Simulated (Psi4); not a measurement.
# C2H2FO− (SMILES [O-]/C=C/F) at HF/aug-pcseg-2 (density fitting), part 2 of 2

Psi4 1.11. The steps go on from the part before.

## (3) Doublet neutral C2H2FO

input.inp

```
memory 1600 mb

molecule m {
  0 2
  O
  C 1 r2
  C 2 r3 1 a3
  F 3 r4 2 a4 1 d4
  H 2 r5 1 a5 3 d5
  H 3 r6 2 a6 5 d6

  r2 = 1.262602
  r3 = 1.348397
  a3 = 127.90892
  r4 = 1.410957
  a4 = 120.55452
  d4 = -179.95908
  r5 = 1.12413
  a5 = 118.42636
  d5 = 179.97849
  r6 = 1.077881
  a6 = 128.21745
  d6 = 179.98865
}

set {
  basis     aug-pcseg-2
  reference rohf
  scf_type  disk_df
}

result, w = energy('scf', return_wfn=True)
oeprop(w, 'DIPOLE', 'LOWDIN_CHARGES', title='SCF')
```

The run is started by

```bash
$ psi4 -i input.inp -o input.out -n 1
```

input.out:

```text
Psi4 1.11 release

   => Loading Basis Set <=

    Name: AUG-PCSEG-2
    Role: ORBITAL
    Keyword: BASIS

         ---------------------------------------------------------
                                   SCF
                             ROHF Reference
                        1 Threads,   1525 MiB Core
         ---------------------------------------------------------

  ==> Geometry <==

    Molecular point group: c1
    Full point group: C1

    Geometry (in Angstrom), charge = 0, multiplicity = 2:

       Center              X                  Y                   Z               Mass
    ------------   -----------------  -----------------  -----------------  -----------------
         O            0.000271908887     0.502834687516    -1.806539891496    15.994914619570
         C            0.000271908887     0.502834687516    -0.543937891496    12.000000000000
         C            0.000271908887    -0.561034959744     0.284528066312    12.000000000000
         F           -0.000595858716    -0.380423744780     1.683877376476    18.998403162730
         H            0.000643046880     1.491427881461    -0.008819571830     1.007825032230
         H           -0.000201113632    -1.607470793773     0.026072515642     1.007825032230

  Running in c1 symmetry.

  Rotational constants: A =      1.99389  B =      0.13979  C =      0.13064 [cm^-1]
  Rotational constants: A =  59775.27898  B =   4190.93633  C =   3916.35489 [MHz]
  Nuclear repulsion =  104.530043627125238

  Charge       = 0
  Multiplicity = 2
  Electrons    = 31
  Nalpha       = 16
  Nbeta        = 15

  ==> Algorithm <==

  SCF Algorithm Type is DISK_DF.
  DIIS enabled.
  MOM disabled.
  Fractional occupation disabled.
  Guess Type is SAD.
  Energy threshold   = 1.00e-06
  Density threshold  = 1.00e-06
  Integral threshold = 1.00e-12

  ==> Primary Basis <==

  Basis Set: AUG-PCSEG-2
    Blend: AUG-PCSEG-2
    Number of shells: 74
    Number of basis functions: 230
    Number of Cartesian functions: 270
    Spherical Harmonics?: true
    Max angular momentum: 3

   => Loading Basis Set <=

    Name: (AUG-PCSEG-2 AUX)
    Role: JKFIT
    Keyword: DF_BASIS_SCF

  ==> Integral Setup <==

  ==> DiskDFJK: Density-Fitted J/K Matrices <==

    J tasked:                  Yes
    K tasked:                  Yes
    wK tasked:                  No
    Integrals threads:           1
    Memory [MiB]:             1144
    Algorithm:                Core
    Integral Cache:           NONE
    Schwarz Cutoff:          1E-12
    Fitting Condition:       1E-10

   => Auxiliary Basis Set <=

  Basis Set: (AUG-PCSEG-2 AUX)
    Blend: DEF2-UNIVERSAL-JKFIT
    Number of shells: 112
    Number of basis functions: 340
    Number of Cartesian functions: 404
    Spherical Harmonics?: true
    Max angular momentum: 4

  Minimum eigenvalue in the overlap matrix is 3.5064058703E-06.
  Reciprocal condition number of the overlap matrix is 2.9696699669E-07.
    Using symmetric orthogonalization.

  ==> Pre-Iterations <==

  SCF Guess: Superposition of Atomic Densities via on-the-fly atomic UHF (no occupation information).

   -------------------------
    Irrep   Nso     Nmo
   -------------------------
     A        230     230
   -------------------------
    Total     230     230
   -------------------------

  ==> Iterations <==

                           Total Energy        Delta E     RMS |[F,P]|

   @DF-ROHF iter SAD:  -250.14204241093239   -2.50142e+02   0.00000e+00
   @DF-ROHF iter   1:  -251.10520007027696   -9.63158e-01   1.47805e-03 DIIS
   @DF-ROHF iter   2:  -251.12301769484247   -1.78176e-02   1.49327e-03 DIIS
   @DF-ROHF iter   3:  -251.20371742184636   -8.06997e-02   2.07346e-04 DIIS
   @DF-ROHF iter   4:  -251.20653053182605   -2.81311e-03   6.57068e-05 DIIS
   @DF-ROHF iter   5:  -251.20720478697274   -6.74255e-04   4.50075e-05 DIIS
   @DF-ROHF iter   6:  -251.20762220049130   -4.17414e-04   3.37060e-05 DIIS
   @DF-ROHF iter   7:  -251.20804073728198   -4.18537e-04   1.84406e-05 DIIS
   @DF-ROHF iter   8:  -251.20815653446357   -1.15797e-04   6.81072e-06 DIIS
   @DF-ROHF iter   9:  -251.20816171866176   -5.18420e-06   2.83633e-06 DIIS
   @DF-ROHF iter  10:  -251.20816410419144   -2.38553e-06   1.07121e-06 DIIS
   @DF-ROHF iter  11:  -251.20816426543723   -1.61246e-07   3.64484e-07 DIIS
  Energy and wave function converged.

  ==> Post-Iterations <==

    Orbital Energies [Eh]
    ---------------------

    Doubly Occupied:

       1A    -26.335994     2A    -20.571139     3A    -11.374735
       4A    -11.350352     5A     -1.636569     6A     -1.380016
       7A     -1.063271     8A     -0.848351     9A     -0.752264
      10A     -0.721873    11A     -0.709537    12A     -0.637439
      13A     -0.629020    14A     -0.541411    15A     -0.463005

    Singly Occupied:

      16A     -0.200358

    Virtual:

      17A      0.023310    18A      0.030181    19A      0.045513
      20A      0.050053    21A      0.068639    22A      0.068664
      23A      0.069882    24A      0.093893    25A      0.102640
      26A      0.115786    27A      0.122848    28A      0.129551
      29A      0.151140    30A      0.156066    31A      0.164107
      32A      0.166878    33A      0.168301    34A      0.177009
      35A      0.180956    36A      0.181607    37A      0.194742
      38A      0.224020    39A      0.229140    40A      0.251233
      41A      0.258145    42A      0.267320    43A      0.274036
      44A      0.281082    45A      0.292640    46A      0.299175
      47A      0.303757    48A      0.328028    49A      0.338495
      50A      0.344903    51A      0.354496    52A      0.371562
      53A      0.379851    54A      0.382597    55A      0.394838
      56A      0.403841    57A      0.420606    58A      0.425309
      59A      0.435004    60A      0.438742    61A      0.447950
      62A      0.453226    63A      0.467404    64A      0.487214
      65A      0.489148    66A      0.506605    67A      0.520223
      68A      0.529341    69A      0.535758    70A      0.546048
      71A      0.556152    72A      0.559450    73A      0.581637
      74A      0.583951    75A      0.600594    76A      0.603297
      77A      0.620505    78A      0.632337    79A      0.634376
      80A      0.654213    81A      0.655806    82A      0.667585
      83A      0.675885    84A      0.690626    85A      0.710266
      86A      0.710726    87A      0.734890    88A      0.751656
      89A      0.769804    90A      0.785511    91A      0.810793
      92A      0.813430    93A      0.841121    94A      0.863671
      95A      0.865285    96A      0.875835    97A      0.883976
      98A      0.905412    99A      0.908175   100A      0.929941
     101A      0.947670   102A      0.964748   103A      0.992765
     104A      1.022031   105A      1.042630   106A      1.061490
     107A      1.105566   108A      1.122349   109A      1.135859
     110A      1.164242   111A      1.192305   112A      1.194424
     113A      1.206424   114A      1.222622   115A      1.228712
     116A      1.233564   117A      1.249122   118A      1.282860
     119A      1.295306   120A      1.319952   121A      1.374430
     122A      1.381453   123A      1.470400   124A      1.551442
     125A      1.569338   126A      1.593360   127A      1.630472
     128A      1.651921   129A      1.681526   130A      1.704404
     131A      1.747770   132A      1.775481   133A      1.829232
     134A      1.853266   135A      1.927485   136A      1.949428
     137A      1.962391   138A      2.070833   139A      2.085665
     140A      2.089839   141A      2.196499   142A      2.226909
     143A      2.232713   144A      2.281143   145A      2.397960
     146A      2.447543   147A      2.498236   148A      2.546071
     149A      2.575050   150A      2.624273   151A      2.663458
     152A      2.727296   153A      2.770743   154A      2.911029
     155A      3.060228   156A      3.074756   157A      3.088194
     158A      3.313598   159A      3.477181   160A      3.539575
     161A      3.546083   162A      3.646295   163A      3.657183
     164A      3.778921   165A      3.795028   166A      3.798985
     167A      3.904951   168A      3.946556   169A      3.995517
     170A      4.039417   171A      4.085697   172A      4.154633
     173A      4.264868   174A      4.352969   175A      4.376866
     176A      4.475749   177A      4.500582   178A      4.502444
     179A      4.526088   180A      4.555403   181A      4.598566
     182A      4.625521   183A      4.633285   184A      4.688212
     185A      4.717320   186A      4.778144   187A      4.821019
     188A      4.822924   189A      4.872060   190A      4.874437
     191A      4.920000   192A      4.940504   193A      4.973125
     194A      4.990346   195A      4.992587   196A      5.016732
     197A      5.118117   198A      5.151579   199A      5.187707
     200A      5.267113   201A      5.446406   202A      5.521863
     203A      5.528638   204A      5.568489   205A      5.683144
     206A      5.728555   207A      5.768094   208A      5.832049
     209A      5.832901   210A      5.889445   211A      6.000351
     212A      6.105441   213A      6.180205   214A      6.247354
     215A      6.447618   216A      6.553525   217A      6.769744
     218A      6.778360   219A      6.872744   220A      7.073361
     221A      7.114995   222A      7.332524   223A      7.361328
     224A      7.726321   225A      8.131208   226A      8.352113
     227A      8.426402   228A      8.582413   229A      8.815179
     230A      9.468415

    Final Occupation by Irrep:
              A
    DOCC [    15 ]
    SOCC [     1 ]
    NA   [    16 ]
    NB   [    15 ]

  @DF-ROHF Final Energy:  -251.20816426543723

   => Energetics <=

    Nuclear Repulsion Energy =            104.5300436271252380
    One-Electron Energy =                -553.0174150778937019
    Two-Electron Energy =                 197.2792071853312450
    Total Energy =                       -251.2081642654372331

Computation Completed

Properties will be evaluated at   0.000000,   0.000000,   0.000000 [a0]

Properties computed using the SCF density matrix

 Multipole Moments:

 ------------------------------------------------------------------------------------
     Multipole            Electronic (a.u.)      Nuclear  (a.u.)        Total (a.u.)
 ------------------------------------------------------------------------------------

 L = 1.  Multiply by 2.5417464519 to convert [e a0] to [Debye]
 Dipole X            :         -0.0007951            0.0009777            0.0001827
 Dipole Y            :         -0.6307732            0.2525038           -0.3782694
 Dipole Z            :          2.2966023           -1.5809992            0.7156031
 Magnitude           :                                                    0.8094292

 ------------------------------------------------------------------------------------

	total time  =          3 seconds =       0.05 minutes

Properties will be evaluated at   0.000000,   0.000000,   0.000000 [a0]

Properties computed using the SCF density matrix

 Multipole Moments:

 ------------------------------------------------------------------------------------
     Multipole            Electronic (a.u.)      Nuclear  (a.u.)        Total (a.u.)
 ------------------------------------------------------------------------------------

 L = 1.  Multiply by 2.5417464519 to convert [e a0] to [Debye]
 Dipole X            :         -0.0007951            0.0009777            0.0001827
 Dipole Y            :         -0.6307732            0.2525038           -0.3782694
 Dipole Z            :          2.2966023           -1.5809992            0.7156031
 Magnitude           :                                                    0.8094292

 ------------------------------------------------------------------------------------
  Lowdin Charges: (a.u.)
   Center  Symbol    Alpha    Beta     Spin     Total
       1     O     4.16090  3.97647  0.18443 -0.13737
       2     C     3.02218  2.87180  0.15038  0.10602
       3     C     3.06489  2.59745  0.46745  0.33766
       4     F     4.66210  4.52510  0.13700 -0.18719
       5     H     0.54083  0.52738  0.01345 -0.06821
       6     H     0.54911  0.50180  0.04731 -0.05091

  Total alpha = 16.00000, Total beta = 15.00000, Total charge = -0.00000

    Psi4 run time: 0:00:03.36
```

It took 4.5 s on 1 thread of AMD EPYC 7B13 (Zen 3), shared host; peak memory 0.29 GiB.

Atomic charges (e):

```csv
atom,Löwdin
O1,-0.137
C2,+0.106
C3,+0.338
F4,-0.187
H5,-0.068
H6,-0.051
```

## (4) What came out

The summary covers parts 1 to 2.

Level: HF/aug-pcseg-2 (density fitting).

```
                                                              quantity          value
                                         singlet C2H2FO−: total energy  -251.24977 Eh
                                          singlet C2H2FO−: HOMO energy       -2.42 eV
                                          singlet C2H2FO−: LUMO energy        3.37 eV
singlet C2H2FO−: HOMO–LUMO gap (to an unbound level, set by the basis)        5.79 eV
                                  doublet neutral C2H2FO: total energy  -251.20816 Eh
                                 doublet neutral C2H2FO: dipole moment         2.06 D
                   vertical detachment energy (to the doublet neutral)       1.132 eV
```

**Reading.** The vertical ionisation energy comes to 1.13 eV (26 kcal/mol). The negative HOMO energy of the first species, 2.42 eV, lies 1.29 eV above that difference.
